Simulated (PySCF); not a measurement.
Structure with atom numbers: `[C-:1]#[N+:2][CH:3]=[CH2:4]` (H(Xn): hydrogen on atom n). Ha(C4) is cis to N2; Hb(C4) is trans to N2.

GIAO shifts from PySCF on PBE0-D3(BJ)/def2-TZVP geometries (one conformer, non-relativistic, equivalent nuclei averaged), against TMS at the same level and in the same medium; PCM means IEF-PCM chloroform.

Measured (solution, not stated per compound (mostly CDCl3 or CCl4); Pretsch, Buehlmann, Badertscher, Structure Determination of Organic Compounds, 4th ed. (2009)): H(C3) 5.90, Hb(C4) 5.35, Ha(C4) 5.58 ppm.

Task: Which unscaled values do B97-2/pcSseg-2, gas; WP04/pcSseg-2, PCM; wB97X-D/pcSseg-2, PCM give, and how close are they?

Result: 
| atoms | measured | B97-2/pcSseg-2, gas | WP04/pcSseg-2, PCM | wB97X-D/pcSseg-2, PCM |
| --- | --- | --- | --- | --- |
| H(C3) | 5.90 | 6.10 | 6.09 | 6.33 |
| Hb(C4) | 5.35 | 5.47 | 5.69 | 5.94 |
| Ha(C4) | 5.58 | 5.79 | 5.85 | 6.12 |

Mean absolute error for 1H: B97-2/pcSseg-2, gas 0.18, WP04/pcSseg-2, PCM 0.27, wB97X-D/pcSseg-2, PCM 0.52 ppm.

Wall time of the runs with 7 atoms in the input: B97-2/pcSseg-2 NMR shielding, 9.3 s; WP04/pcSseg-2 NMR shielding, 10 s; wB97X-D/pcSseg-2 NMR shielding, 13 s. They ran on one thread of Arm Neoverse V1. This isn't a like-for-like benchmark. The hosts were shared with other jobs.
